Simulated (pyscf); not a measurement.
5 gas-phase steps of one pattern: four-centre exchange on the singlet surface, As–H + Ga–H or As–H + H–In or Ga–H + H–P broken and As–Ga + H–H or As–In + H–H or Ga–P + H–H formed. Optimised with ωB97X-D3(BJ)/def2-SVP in PySCF. Electronic energies in eV, from the separated reactants; ΔE‡ at ωB97M-D3(BJ)/def2-TZVP, beside the barrier at r²SCAN/def2-TZVP on the same structures. Rows were drawn at random from the steps of this pattern with a verified saddle, stable references and no exit in the data more than 5 kcal/mol lower.

```json
[
 {"row": "1", "step": "AsH₃ + InH₃ → H₂As–InH₂ + H₂", "ΔE‡(r²SCAN)": "0.69", "ΔE‡": "1.03"},
 {"row": "2", "step": "AsH₃ + GaH₃ → H₂Ga–AsH₂ + H₂", "ΔE‡(r²SCAN)": "0.55", "ΔE‡": "0.91"},
 {"row": "3", "step": "H₃Si–PH₂ + GaH₃ -> H₃Si–PH–GaH₂ + H₂", "ΔE‡(r²SCAN)": "0.55", "ΔE‡": "?"},
 {"row": "4", "step": "AsH₃ + HO–GaH₂ -> HO–GaH–AsH₂ + H₂", "ΔE‡(r²SCAN)": "1.00", "ΔE‡": "1.33"},
 {"row": "5", "step": "PH₃ + GaH₃ -> H₂P–GaH₂ + H₂", "ΔE‡(r²SCAN)": "0.71", "ΔE‡": "1.08"}
]
```

Q: Fit ΔE‡ = a + b·ΔE‡(r²SCAN) to the other rows and predict row 3.

A: Over the 4 complete rows the means are +0.74 (ΔE‡(r²SCAN)) and 1.09 (ΔE‡); least squares gives b = 0.93 and a = 0.40 eV, with residuals of 0.01 eV (root mean square; largest 0.02, row 5). For row 3: 0.40 + 0.93 × (+0.55) = 0.91 eV. The computed barrier is 0.92 eV, 0.01 over the line. The line follows these rows closely. Each barrier is that of the saddle found. Elements up to Kr have no core potential and no relativistic terms here. Elements past Kr carry the def2 core potentials, without spin-orbit coupling.
